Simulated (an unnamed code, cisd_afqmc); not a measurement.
Species: Si2H6, charge 0, singlet. Si2H6 (SMILES [SiH3][SiH3]).
B3LYP-D3(BJ)/def2-TZVP minimum from the unnamed code:
```
Si
H 1 1.4832
H 1 1.4832 2 108.63
H 1 1.4832 2 108.63 3 118.00
Si 1 2.3443 2 110.30 4 121.00
H 5 1.4832 1 110.30 2 180.00
H 5 1.4832 6 108.63 1 -121.00
H 5 1.4832 6 108.63 7 -118.00
```

Atomisation energy term by term, kcal/mol (programs: unnamed code, cisd_afqmc). UHF or UKS for unpaired electrons; spin-orbit terms are left out. Correlated methods leave the cores frozen. Rows without X2C or -DK are non-relativistic. AFQMC/CISD: phaseless, guided by CISD from CCSD amplitudes; bars are statistical, one sigma. Outlying blocks are dropped, and bars are widened where a walk drifts. Over all cases where full CI ran beside it in this data, AFQMC minus full CI had a median of +0.1 mEh and passed +0.4 mEh in a tenth of the cases. CBS(X,Y): correlation extrapolated as X^-3, Hartree-Fock from the larger set (Q,5: extrapolated as (X+1)exp(-9√X)). A bracket is a step between two methods taken in the basis named. '+ core + X2C': CCSD(T) terms for core correlation (cc-pwCVTZ, 1s frozen past Ne) and scalar relativity (cc-pVTZ-DK). For partners of very few electrons the exact lower level stands in for a higher one.

```csv
term,basis,kcal/mol
Hartree-Fock,"CBS(cc-pV(Q+d)Z,cc-pV(5+d)Z)",418.50
CCSD correlation,"CBS(cc-pV(Q+d)Z,cc-pV(5+d)Z)",114.30
(T),"CBS(cc-pV(Q+d)Z,cc-pV(5+d)Z)",3.15
CCSDT(Q) - CCSD(T),cc-pV(D+d)Z,0.30
core correlation,cc-pwCVTZ,-0.37
scalar relativity,"X2C, cc-pVTZ-DK",-1.30
minus zero-point energy,"B3LYP-D3(BJ)/def2-TZVP, harmonic",-30.72
sum: D0,,503.9
```

The step beyond CCSD(T) by other levels: AFQMC/CISD in cc-pV(D+d)Z 0.70 ± 0.19 kcal/mol.
